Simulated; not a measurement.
Input:

Input:
```yaml
crystal:
  periodic: [false, false, false]
  atoms:
    - {symbol: O, position_ang: [0.06462128, 0.00157913, 0.02700513]}
    - {symbol: H, position_ang: [0.00178962, 0.80279151, -0.53584283]}
    - {symbol: H, position_ang: [0.01908461, -0.83637053, -0.48137831]}
    - {symbol: H, position_ang: [-0.53784446, 0.02094599, 0.80118010]}
basis:
  gaussian:
    orbitals: aug-cc-pVDZ
total_charge: 1
magnetization: {spin_polarized: false}
correlation: {method: ccsd_t, electrons: outside_noble_gas}
output: {forces: true}
```

**Question.** Predict the final energy.

**Answer.** -76.54491 Eh (CCSD(T)/aug-cc-pVDZ). The basis has 50 functions.
